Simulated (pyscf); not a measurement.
**1,1-elimination: H₃C–AlH–CH₃ -> CH₄ + H₃C–Al [singlet]**

Gas phase, singlet surface, charge 0. Bonds broken: C1–Al2, Al2–H7. Bonds formed: C1–H7. Single points on ωB97X-D3(BJ)/def2-SVP structures (PySCF, gas phase). MP2 and CC: frozen core, UHF for open shells. ΔMP2 is the change of the MP2 total energy from the triple- to the quadruple-zeta basis.

Transition state (Å):

```xyz
10

C     -1.7125    -0.6483     0.0364
Al     0.3659    -0.3539    -0.6913
C      0.9461     0.6538     0.8896
H     -2.0179     0.4026     0.1956
H     -1.5187    -1.1401     1.0077
H     -2.5381    -1.1778    -0.4624
H     -0.8779    -1.0930    -1.3329
H      1.9960     0.9806     0.8523
H      0.3076     1.5461     1.0114
H      0.8071     0.0323     1.7915
```

One imaginary mode, 1477i cm⁻¹; descent along it reached the two sides named.

| bond | change | reactant side (Å) | saddle | product side |
|---|---|---|---|---|
| C1–Al2 | breaks | 1.960 | 2.222 | 3.5 |
| Al2–H7 | breaks | 1.594 | 1.583 | 3.1 |
| C1–H7 | forms | 3.1 | 1.664 | 1.100 |

Electronic energies relative to the reactant's lowest structure found, which keeps one soft imaginary mode (29i cm⁻¹) and so isn't quite a minimum (kcal/mol):

```csv
level,barrier,reaction energy,reverse barrier
ωB97X-D3(BJ)/def2-TZVP,79.9,+26.7,53.2
PBE/def2-TZVP,65.1,+21.7,43.4
r²SCAN/def2-TZVP,70.3,+27.1,43.2
B3LYP-D3(BJ)/def2-TZVP,72.5,+21.6,50.9
PBE0-D3(BJ)/def2-TZVP,71.8,+24.2,47.6
M06-2X/def2-TZVP,74.6,+22.0,52.5
ωB97M-D3(BJ)/def2-TZVP,76.5,+22.1,54.4
HF/def2-TZVP,93.2,+19.4,73.8
MP2/def2-QZVPP,76.8,+26.1,50.6
CCSD/def2-TZVPP,78.3,+20.9,57.4
CCSD(T)/def2-TZVPP,74.8,+21.7,53.1
CCSD(T)/def2-TZVPP + ΔMP2(QZVPP),74.8,+22.7,52.1
```

With CCSD(T)/def2-TZVPP + ΔMP2(QZVPP) energies and thermal terms (ideal gas, 1 atm, RRHO with modes under 100 cm⁻¹ raised to 100, one conformer, R ln 2 for rigid chiral ones), in kcal/mol:

```
T (K)   ΔH‡   ΔG‡     ΔH     ΔG
-----  ----  ----  -----  -----
298    73.6  73.8  +23.8  +16.0
600    73.3  74.1  +22.7   +8.4
900    72.8  74.6  +21.3   +1.5
1200   72.3  75.3  +19.8   -4.8
```

This is the saddle that the search found; another between the same sides may lie lower. The CCSD(T) − MP2 part came from the unnamed code, without density fitting, on the same reference.
